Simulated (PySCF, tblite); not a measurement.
# C2HCl2F: metal-cation adducts, part 4 of 4

tblite 0.8.0 and PySCF 2.14.0. Atoms count from 0. The steps go on from the part before.

### 26 Single point (C₂HCl₂FZn (+2)): wB97X-D3(BJ)/def2-TZVP

Geometry: PBE0-D3(BJ)/def2-SVP.

What the job is given:

```
{"job": {"kind": "sp", "xc": "wB97X", "basis": "def2-TZVP", "d3": "d3bj", "grid": 2}, "charge": 2, "multiplicity": 1}
F      1.806260     0.971081    -0.292898
C      1.100535    -0.090576    -0.301625
C     -0.236386    -0.027758    -0.082694
Cl    -1.097260     1.465232     0.128311
Cl    -1.293422    -1.397023    -0.096930
H      1.627878    -1.043738    -0.458992
Zn    -2.885989     0.242070    -0.965528
```

Output:

```text
coarse grid: 38208 points
cycle   1  E = -2875.4973923521  dE =  1.747e+00  |g| = 1.053e+00  |ddm| = 2.558e+00
cycle   2  E = -2875.4691627578  dE =  2.823e-02  |g| = 1.493e+00  |ddm| = 1.300e+00
cycle   3  E = -2875.7181951335  dE = -2.490e-01  |g| = 1.233e-01  |ddm| = 5.442e-01
cycle   4  E = -2875.7217093025  dE = -3.514e-03  |g| = 5.378e-02  |ddm| = 1.421e-01
cycle   5  E = -2875.7224309423  dE = -7.216e-04  |g| = 2.804e-02  |ddm| = 6.630e-02
cycle   6  E = -2875.7226347325  dE = -2.038e-04  |g| = 8.224e-03  |ddm| = 2.471e-02
cycle   7  E = -2875.7227226870  dE = -8.795e-05  |g| = 4.632e-03  |ddm| = 2.667e-02
cycle   8  E = -2875.7227475853  dE = -2.490e-05  |g| = 2.523e-03  |ddm| = 1.421e-02
cycle   9  E = -2875.7227602464  dE = -1.266e-05  |g| = 9.823e-04  |ddm| = 1.433e-02
cycle  10  E = -2875.7227620983  dE = -1.852e-06  |g| = 4.846e-04  |ddm| = 4.976e-03
final grid: 75928 points
cycle  11  E = -2875.7227360421  dE = -3.116e-07  |g| = 4.356e-04  |ddm| = 2.035e-03
cycle  12  E = -2875.7227361480  dE = -1.059e-07  |g| = 3.950e-04  |ddm| = 9.240e-04
cycle  13  E = -2875.7227361957  dE = -4.772e-08  |g| = 1.310e-04  |ddm| = 3.641e-04
cycle  14  E = -2875.7227362305  dE = -3.476e-08  |g| = 1.082e-04  |ddm| = 5.892e-04
cycle  15  E = -2875.7227362465  dE = -1.597e-08  |g| = 3.112e-05  |ddm| = 5.878e-04
cycle  16  E = -2875.7227362472  dE = -7.508e-10  |g| = 1.063e-05  |ddm| = 1.100e-04
converged SCF energy = -2875.7227362472
```

Wall time 20 s (1 thread of Arm Neoverse V1, shared host); peak memory 0.93 GiB.

### 27 Geometry optimisation with GFN2-xTB

This step treats C₂HCl₂FZn (+2), `FC=C(Cl)Cl.[Zn+2]`.

What the job is given:

```
{"job": {"kind": "relax", "xc": "GFN2-xTB", "basis": "xTB"}, "charge": 2, "multiplicity": 1}
F      1.542500     0.971600    -0.046200
C      0.730800    -0.074000    -0.101600
C     -0.568900     0.005600     0.045700
Cl    -1.376100     1.532900     0.241800
Cl    -1.579400    -1.394000    -0.005800
H      1.242500    -1.038700    -0.227900
Zn     0.824800    -0.289900     1.945100
```

Output:

```text
step      E/eV     max force
  0    -487.03331    7.841
  1    -487.73556    2.498
  2    -487.91306    1.573
  3    -488.13879    1.412
  4    -488.24058    1.517
  5    -488.37682    1.054
  6    -488.43362    0.610
  7    -488.45922    0.482
  8    -488.47701    0.497
  9    -488.49584    0.310
 10    -488.50557    0.281
 11    -488.51667    0.331
 12    -488.52708    0.369
 13    -488.53954    0.362
 14    -488.55347    0.395
 15    -488.56658    0.418
 16    -488.57598    0.296
 17    -488.58149    0.261
 18    -488.58543    0.198
 19    -488.58924    0.266
 20    -488.59140    0.200
 21    -488.59210    0.081
 22    -488.59234    0.048
 23    -488.59254    0.049
 24    -488.59276    0.066
 25    -488.59292    0.050
 26    -488.59305    0.044
 27    -488.59323    0.055
 28    -488.59358    0.095
 29    -488.59418    0.147
 30    -488.59491    0.148
 31    -488.59549    0.083
 32    -488.59592    0.080
 33    -488.59641    0.084
 34    -488.59741    0.181
 35    -488.59924    0.265
 36    -488.60156    0.260
 37    -488.60377    0.168
 38    -488.60565    0.145
 39    -488.60743    0.180
 40    -488.60396    0.455
 41    -488.61072    0.193
 42    -488.61344    0.172
 43    -488.60235    0.218
 44    -488.61342    0.130
 45    -488.61153    0.600
 46    -488.61910    0.082
 47    -488.62244    0.092
 48    -488.62285    0.524
 49    -488.62778    0.060
 50    -488.62969    0.088
 51    -488.62988    0.271
 52    -488.63166    0.089
 53    -488.63220    0.080
 54    -488.63406    0.081
 55    -488.63480    0.085
 56    -488.63546    0.071
 57    -488.63586    0.077
 58    -488.63615    0.045
 59    -488.63627    0.030
 60    -488.63636    0.031
 61    -488.63654    0.042
 62    -488.63670    0.043
 63    -488.63681    0.028
 64    -488.63685    0.014
 65    -488.63686    0.013
 66    -488.63688    0.010
 67    -488.63688    0.006
```

Relaxation path: (not every step is listed) (the energy doesn't fall at every step)

| step | energy from step 0 (eV) | largest force (eV/Å) |
| --- | --- | --- |
| 0 | 0.0000 | 7.8408 |
| 1 | -0.7023 | 2.4976 |
| 2 | -0.8798 | 1.5727 |
| 3 | -1.1055 | 1.4119 |
| 4 | -1.2073 | 1.5168 |
| 5 | -1.3435 | 1.0536 |
| 6 | -1.4003 | 0.6101 |
| 7 | -1.4259 | 0.4823 |
| 8 | -1.4437 | 0.4973 |
| 13 | -1.5062 | 0.3618 |
| 18 | -1.5521 | 0.1985 |
| 23 | -1.5592 | 0.0493 |
| 28 | -1.5603 | 0.0953 |
| 33 | -1.5631 | 0.0844 |
| 38 | -1.5723 | 0.1450 |
| 43 | -1.5690 | 0.2183 |
| 48 | -1.5895 | 0.5244 |
| 53 | -1.5989 | 0.0797 |
| 58 | -1.6028 | 0.0450 |
| 62 | -1.6034 | 0.0428 |
| 63 | -1.6035 | 0.0284 |
| 64 | -1.6035 | 0.0142 |
| 65 | -1.6036 | 0.0132 |
| 66 | -1.6036 | 0.0102 |
| 67 | -1.6036 | 0.0061 |

Close pairs (by a distance rule), those that changed most:

```
  bond  before (Å)  after (Å)  change (Å)
C2–Zn6       2.374      3.026      +0.652
 C1–C2       1.310      1.520      +0.210
C1–Zn6       2.060      2.245      +0.184
C2–Cl3       1.739      1.639      -0.099
C2–Cl4       1.727      1.654      -0.073
 F0–C1       1.325      1.291      -0.034
 C1–H5       1.099      1.118      +0.019
```

The next job starts from the end point, and lists it.

### 28 Vibrational analysis with GFN2-xTB

What the job is given:

```
{"job": {"kind": "ir", "xc": "GFN2-xTB", "basis": "xTB"}, "charge": 2, "multiplicity": 1}
F      1.343247     1.182870     0.283053
C      0.769604     0.030999     0.180675
C     -0.742841     0.074664     0.031714
Cl    -1.365416     1.313206    -0.843655
Cl    -1.645693    -1.152298     0.675207
H      1.309199    -0.621733    -0.549556
Zn     1.148155    -1.114208     2.073721
```

Output:

```text
mode    cm-1     km/mol
  1      34.3      0.86
  2      97.9      1.02
  3     166.8      0.54
  4     206.1      5.96
  5     293.2      7.02
  6     311.9      4.00
  7     451.7      8.47
  8     527.7     12.34
  9     660.8      4.91
 10     869.0     40.30
 11     900.6      5.17
 12     948.8      5.37
 13    1137.1     33.51
 14    1277.7     82.86
 15    2638.2    192.85
ZPE 62.935  H(298)-E 84.393  G(298)-E -25.118 kJ/mol  S 367.30 J/(mol K)
```

The strongest bands and the atoms that carry them (share of the mass-weighted mode):

```
cm⁻¹  km/mol                                atoms
 206     6.0                    F0 64 %, Cl3 26 %
 293     7.0  F0 26 %, C1 24 %, C2 21 %, Cl4 13 %
 452     8.5           Cl4 33 %, C1 31 %, F0 22 %
 528    12.3            C2 35 %, C1 28 %, H5 16 %
 869    40.3            H5 45 %, C2 32 %, C1 15 %
1137    33.5                              H5 83 %
1278    82.9                     C1 65 %, F0 32 %
2638   192.8                              H5 93 %
```

### 29 Optimising the geometry at PBE0-D3(BJ)/def2-SVP

This step treats C2HCl2FZn (+2), `FC=C(Cl)Cl.[Zn+2]`.

The job, as its differences from that of step 28:

```diff
@@ -1,2 +1,2 @@
-{"job": {"kind": "ir", "xc": "GFN2-xTB", "basis": "xTB"}, "charge": 2, "multiplicity": 1}
+{"job": {"xc": "PBE0", "basis": "def2-SVP", "d3": "d3bj", "grid": 1, "kind": "geom"}, "charge": 2, "multiplicity": 1}
 F      1.343247     1.182870     0.283053
```

Output:

```text
step   0  E = -2874.20337472  max force = 0.020459
step   1  E = -2874.21029471  max force = 0.012793
step   2  E = -2874.21289934  max force = 0.005375
step   3  E = -2874.21396692  max force = 0.020500
step   4  E = -2874.21566114  max force = 0.009306
step   5  E = -2874.21609544  max force = 0.004228
step   6  E = -2874.21643196  max force = 0.001751
step   7  E = -2874.21647672  max force = 0.001044
step   8  E = -2874.21648468  max force = 0.000553
step   9  E = -2874.21649086  max force = 0.000559
step  10  E = -2874.21649298  max force = 0.000606
step  11  E = -2874.21649475  max force = 0.000989
step  12  E = -2874.21649674  max force = 0.000928
step  13  E = -2874.21650024  max force = 0.000454
step  14  E = -2874.21650111  max force = 0.000296
optimisation converged
```

Wall time 97 s (1 thread of Arm Neoverse V1, shared host).

Relaxation path:

| step | energy from step 0 (eV) | largest force component (eV/Å) |
| --- | --- | --- |
| 0 | 0.0000 | 1.0520 |
| 1 | -0.1883 | 0.6578 |
| 2 | -0.2592 | 0.2764 |
| 3 | -0.2882 | 1.0542 |
| 4 | -0.3343 | 0.4785 |
| 5 | -0.3461 | 0.2174 |
| 6 | -0.3553 | 0.0900 |
| 7 | -0.3565 | 0.0537 |
| 8 | -0.3567 | 0.0284 |
| 9 | -0.3569 | 0.0287 |
| 10 | -0.3570 | 0.0312 |
| 11 | -0.3570 | 0.0509 |
| 12 | -0.3571 | 0.0477 |
| 13 | -0.3572 | 0.0233 |
| 14 | -0.3572 | 0.0152 |

Distances of close pairs at the start and the end, largest changes first:

| bond | before (Å) | after (Å) | change (Å) |
| --- | --- | --- | --- |
| C1–Zn6 | 2.245 | 2.122 | -0.123 |
| C1–C2 | 1.520 | 1.485 | -0.035 |
| F0–C1 | 1.291 | 1.314 | +0.023 |
| C2–Cl3 | 1.639 | 1.631 | -0.008 |
| C1–H5 | 1.118 | 1.112 | -0.007 |
| C2–Cl4 | 1.654 | 1.649 | -0.005 |

The final coordinates are the input of the step that follows.

| at the end point | value |
| --- | --- |
| point group (found at 0.08 Å tolerance) | C1 |
| rotational constants (GHz, main isotopes) | 2.155, 0.985, 0.750 |

### 30 Single point (C2HCl2FZn (+2)): wB97X-D3(BJ)/def2-TZVP

Geometry: PBE0-D3(BJ)/def2-SVP.

What the job is given:

```
{"job": {"kind": "sp", "xc": "wB97X", "basis": "def2-TZVP", "d3": "d3bj", "grid": 2}, "charge": 2, "multiplicity": 1}
F      1.437577     1.008348    -0.025447
C      0.745420    -0.080597     0.221734
C     -0.717279     0.086940     0.024524
Cl    -1.297123     1.565079    -0.349782
Cl    -1.703027    -1.232409     0.101973
H      1.122232    -0.971349    -0.326269
Zn     1.227901    -0.662960     2.204521
```

Output:

```text
coarse grid: 38208 points
cycle   1  E = -2875.3337021314  dE =  1.814e+00  |g| = 1.293e+00  |ddm| = 2.356e+00
cycle   2  E = -2875.1050416781  dE =  2.287e-01  |g| = 1.984e+00  |ddm| = 1.786e+00
cycle   3  E = -2875.7180865638  dE = -6.130e-01  |g| = 1.621e-01  |ddm| = 8.532e-01
cycle   4  E = -2875.7225020144  dE = -4.415e-03  |g| = 6.393e-02  |ddm| = 1.818e-01
cycle   5  E = -2875.7234010054  dE = -8.990e-04  |g| = 1.997e-02  |ddm| = 5.846e-02
cycle   6  E = -2875.7235128108  dE = -1.118e-04  |g| = 7.181e-03  |ddm| = 2.359e-02
cycle   7  E = -2875.7235355071  dE = -2.270e-05  |g| = 3.939e-03  |ddm| = 1.165e-02
cycle   8  E = -2875.7235389394  dE = -3.432e-06  |g| = 1.539e-03  |ddm| = 4.047e-03
final grid: 75928 points
cycle   9  E = -2875.7235341833  dE = -7.199e-07  |g| = 1.708e-03  |ddm| = 2.571e-03
cycle  10  E = -2875.7235341025  dE =  8.086e-08  |g| = 2.499e-03  |ddm| = 2.306e-03
cycle  11  E = -2875.7235347643  dE = -6.618e-07  |g| = 2.953e-04  |ddm| = 9.759e-04
cycle  12  E = -2875.7235347917  dE = -2.740e-08  |g| = 1.138e-04  |ddm| = 2.758e-04
cycle  13  E = -2875.7235348131  dE = -2.143e-08  |g| = 5.525e-05  |ddm| = 5.304e-04
cycle  14  E = -2875.7235348140  dE = -8.422e-10  |g| = 9.506e-06  |ddm| = 4.950e-05
converged SCF energy = -2875.7235348140
```

Run time: 19 s. Hardware: 1 thread of Arm Neoverse V1, shared host; peak memory 0.93 GiB.

### 31 Metal-cation adducts: wB97X-D3(BJ)/def2-TZVP

This step combines the energies above: geometries from PBE0-D3(BJ)/def2-SVP, zero-point and thermal terms from GFN2-xTB.

What the job is given:

```
{"job": {"kind": "mc", "partners": ["Ca2+", "Li+", "Zn2+"], "geom": {"xc": "PBE0", "basis": "def2-SVP", "d3": "d3bj", "grid": 1}, "level": {"xc": "wB97X", "basis": "def2-TZVP", "d3": "d3bj"}}, "charge": 0, "multiplicity": 1}
F      1.526239     0.977714    -0.040928
C      0.741530    -0.082656    -0.078595
C     -0.586311     0.013218     0.042529
Cl    -1.373599     1.518241     0.262428
Cl    -1.576171    -1.390130    -0.017108
H      1.253544    -1.037015    -0.219120
```

Output (the driver's rows laid out field by field):

```text
metal-cation adducts, wB97X-D3(BJ)/def2-TZVP // PBE0-D3(BJ)/def2-SVP

row 1
  formula                 C2HCaCl2F
  charge                  2
  multiplicity            1
  smiles                  FC=C(Cl)Cl.[Ca+2]
  kept                    yes
  pieces                  1
  point_group             C1
  partner                 Ca2+
  start_atom              2
  bound_to                3 Cl 2.725; 4 Cl 2.766
  nearest                 3 Cl 2.725
  parent_bonds_kept       yes
  electronic              259.93
  enthalpy                260.03
  free_energy             227.54
  partner_charge          1.876

row 2
  formula                 C2HCaCl2F
  charge                  2
  multiplicity            1
  smiles                  FC=C(Cl)Cl.[Ca+2]
  kept                    yes
  pieces                  1
  point_group             Cs
  partner                 Ca2+
  start_atom              1
  bound_to                0 F 2.212; 3 Cl 2.735
  nearest                 0 F 2.212
  parent_bonds_kept       yes
  faults                  thermal_terms_from_another_structure
  electronic              268.88
  enthalpy                273.01
  free_energy             241.05
  partner_charge          1.9

row 3
  formula                 C2HCl2FLi
  charge                  1
  multiplicity            1
  smiles                  FC=C(Cl)Cl.[Li+]
  kept                    yes
  pieces                  1
  point_group             Cs
  partner                 Li+
  start_atom              0
  bound_to                0 F 1.86; 3 Cl 2.419
  nearest                 0 F 1.86
  parent_bonds_kept       yes
  electronic              128.82
  enthalpy                128.07
  free_energy             95.81
  partner_charge          0.888

row 4
  formula                 C2HCl2FLi
  charge                  1
  multiplicity            1
  smiles                  FC=C(Cl)Cl.[Li+]
  kept                    yes
  pieces                  1
  point_group             Cs
  partner                 Li+
  start_atom              2
  bound_to                3 Cl 2.418; 4 Cl 2.428
  nearest                 3 Cl 2.418
  parent_bonds_kept       yes
  electronic              113.62
  enthalpy                111.39
  free_energy             80.27
  partner_charge          0.869

row 5
  formula                 C2HCl2FZn
  charge                  2
  multiplicity            1
  smiles                  FC=C(Cl)Cl.[Zn+2]
  kept                    yes
  pieces                  1
  point_group             C1
  partner                 Zn2+
  start_atom              2
  bound_to                3 Cl 2.427; 4 Cl 2.445
  nearest                 3 Cl 2.427
  parent_bonds_kept       yes
  electronic              529.77
  enthalpy                530.28
  free_energy             496.79
  partner_charge          1.526

row 6
  formula                 C2HCl2FZn
  charge                  2
  multiplicity            1
  smiles                  FC=C(Cl)Cl.[Zn+2]
  kept                    yes
  pieces                  1
  point_group             C1
  partner                 Zn2+
  start_atom              1
  bound_to                1 C 2.122
  nearest                 1 C 2.122
  parent_bonds_kept       yes
  faults                  thermal_terms_from_another_structure
  electronic              531.86
  enthalpy                534.66
  free_energy             501.27
  partner_charge          1.314
```

Run time: 9.6 min. Hardware: 1 thread of Arm Neoverse V1, shared host; peak memory 0.93 GiB.

Some single points behind these values are not shown above.

Energy given off on binding (kJ/mol, gas phase, 298 K for the thermal columns):

| partner | nearest atom | electronic | enthalpy | free energy |
| --- | --- | --- | --- | --- |
| Ca2+ at Cl3 | Cl3, 2.73 Å | 259.9 | 260.0 | 227.5 |
| Ca2+ at F0 | F0, 2.21 Å | 268.9 | 273.0 | 241.1 |
| Li+ at F0 | F0, 1.86 Å | 128.8 | 128.1 | 95.8 |
| Li+ at Cl3 | Cl3, 2.42 Å | 113.6 | 111.4 | 80.3 |
| Zn2+ at Cl3 | Cl3, 2.43 Å | 529.8 | 530.3 | 496.8 |
| Zn2+ at C1 | C1, 2.12 Å | 531.9 | 534.7 | 501.3 |

The driver flags rows whose values are rough: thermal terms taken from another structure (Ca2+, Zn2+).

### 32 Outcome

The summary covers parts 1 to 4.

| quantity | value |
| --- | --- |
| strongest single infrared mode (GFN2-xTB) | 1107 cm⁻¹, 117 km/mol |
| zero-point energy (GFN2-xTB) | 15.4 kcal/mol |
| point group | Cs |
| rotational constants (main isotopes) | 4.10, 2.44, 1.53 GHz |
| binding enthalpy (−ΔH), Ca2+ at Cl3 (wB97X-D3(BJ)/def2-TZVP) | 260.0 kJ/mol |
| binding enthalpy (−ΔH), Ca2+ at F0 (wB97X-D3(BJ)/def2-TZVP) | 273.0 kJ/mol |
| binding enthalpy (−ΔH), Li+ at F0 (wB97X-D3(BJ)/def2-TZVP) | 128.1 kJ/mol |
| binding enthalpy (−ΔH), Li+ at Cl3 (wB97X-D3(BJ)/def2-TZVP) | 111.4 kJ/mol |
| binding enthalpy (−ΔH), Zn2+ at Cl3 (wB97X-D3(BJ)/def2-TZVP) | 530.3 kJ/mol |
| binding enthalpy (−ΔH), Zn2+ at C1 (wB97X-D3(BJ)/def2-TZVP) | 534.7 kJ/mol |

No mode is imaginary among the 12: a minimum at this level. The strongest single mode, at 1107 cm⁻¹, moves mainly C1 and F0. GFN2-xTB is a fitted tight-binding method: band positions and strengths are rough. Its intensities can rank the bands wrongly. Over 7 steps the energy fell by 0.016 eV; of the close pairs, F0–C1 changed most, 1.335 to 1.320 Å (PBE0/def2-SVP). No frequency check was run at this level, so the end point may be a saddle. At wB97X-D3(BJ)/def2-TZVP the binding enthalpy (−ΔH) runs from 111.4 kJ/mol (Li+ at Cl3) to 534.7 kJ/mol (Zn2+ at C1). The driver flags rows whose values are rough: thermal terms taken from another structure (Ca2+, Zn2+).
